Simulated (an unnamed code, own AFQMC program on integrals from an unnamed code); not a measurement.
AFQMC on a folder of integrals that the unnamed code wrote.

```yaml
crystal:
  periodic: [false, false, false]
  atoms:
    - {symbol: C, position_ang: [0.353490, -1.603548, 1.099085]}
    - {symbol: O, position_ang: [-0.728315, -0.861344, 0.711599]}
    - {symbol: Ti, position_ang: [-1.486524, -0.362245, -1.091992]}
    - {symbol: Cl, position_ang: [-3.311480, -0.970138, -2.283752]}
    - {symbol: O, position_ang: [0.105821, 0.662764, -0.855969]}
    - {symbol: C, position_ang: [1.129513, 1.453160, -0.422528]}
    - {symbol: H, position_ang: [0.071842, -2.202064, 1.989914]}
    - {symbol: H, position_ang: [1.172704, -0.939256, 1.447999]}
    - {symbol: H, position_ang: [0.746396, -2.281638, 0.319325]}
    - {symbol: H, position_ang: [0.781051, 2.403586, 0.022091]}
    - {symbol: H, position_ang: [1.741832, 0.923607, 0.339785]}
    - {symbol: H, position_ang: [1.824367, 1.684017, -1.255057]}
basis:
  gaussian: {orbitals: def2-SVP}
magnetization: {spin_polarized: true, initial_magnetization: 3}
correlation: {method: ccsd_t, electrons: outside_noble_gas, hamiltonian_folder: ham}
```

```sh
$ dft run in.yaml --threads 1 --pin off --events-out ev --progress --plain --max-ram 24576MiB --backend cuda --devices 0, --max-vram 18GiB
```

Options of the walk:

```
--method phaseless --trial cisd --walkers 500 --populations 10 --least-time 60 --time-step 0.005 --steps-per-block 50 --equilibration-blocks 40 --max-blocks 4000 --target-error 0.00036 --factor-cut 1e-05 --start spin_pure --seed 2218 --release-times 0.2,0.4,0.6 --release-step 0.02 --release-every 5 --taylor-order 6
```

Times are imaginary, in 1/Eh. The walk had a cap of 368 s. With eight or more populations the least sampling time is a fifth of least-time, and the error comes from their spread.

Log:

```
orbitals 117  electrons 20 17  factors 1023 of 1371
reference energy -1536.51740164 Eh
CCSD correlation -0.88160022 Eh in 34 cycles, weight of the determinant in the CISD state 0.6848
energy of the start -1537.398302 Eh
 block  time / (1/Eh)  mean weight  energy / Eh
     1     0.250  1.0006  -1537.356003
     2     0.500  0.9987  -1537.376899
     3     0.750  0.9987  -1537.401479
     4     1.000  0.9987  -1537.408928
     5     1.250  0.9997  -1537.409825
    10     2.500  1.0006  -1537.431224
    37     9.250  0.9998  -1537.419911
    67    16.750  1.0004  -1537.426531
    97    24.250  0.9999  -1537.415491
   127    31.750  1.0001  -1537.432814
   133    33.250  0.9975  -1537.443094
   157    39.250  0.9995  -1537.423816
   187    46.750  1.0003  -1537.405017
   217    54.250  1.0011  -1537.424642
   247    61.750  0.9998  -1537.426346
   253    63.250  1.0002  -1537.436153
error from the spread of 10 populations
released: time / (1/Eh)  energy / Eh  error  mean overlap
  0.20  -1537.429030  0.000699  1.0039
  0.40  -1537.429412  0.001432  0.9960
  0.60  -1537.428508  0.001748  0.9991
energy -1537.427903 +/- 0.000775 Eh
(rows thinned)
```

The run passed its tests (sampling time, drift between the halves within three errors, error under three times the target), which doesn't prove that it has relaxed, ending at its cap on processor time.

Against this walk (error 21.1 meV) on the same determinant: CCSD(T) 96.4 meV higher. The error is statistical and leaves out the bias of the constraint. None of these is a sure reference here. The released energies get too noisy after the second time (errors over twice the walk's own, or jumping) (meV from the phaseless value at times in 1/Eh: -31 ± 19 at 0.20, -41 ± 39 at 0.40, -16 ± 48 at 0.60), so they give no level.

Cautions: constraint bias not in the error; error above the target (21.1 against 9.8 meV); no relativity below Rb; outer-core shells of the metal frozen; higher spins were not checked; raised T1 diagnostic (T1 0.041, weight of the determinant 0.68, largest double 0.02); the bias of populations of 50 walkers isn't removed.

The walk took 7.1 min on 1 × NVIDIA H100 80GB HBM3 with 2 threads of AMD EPYC 7R13 Processor (Zen 3), with other jobs on the host (the card was shared). The log's last line is the phaseless energy.
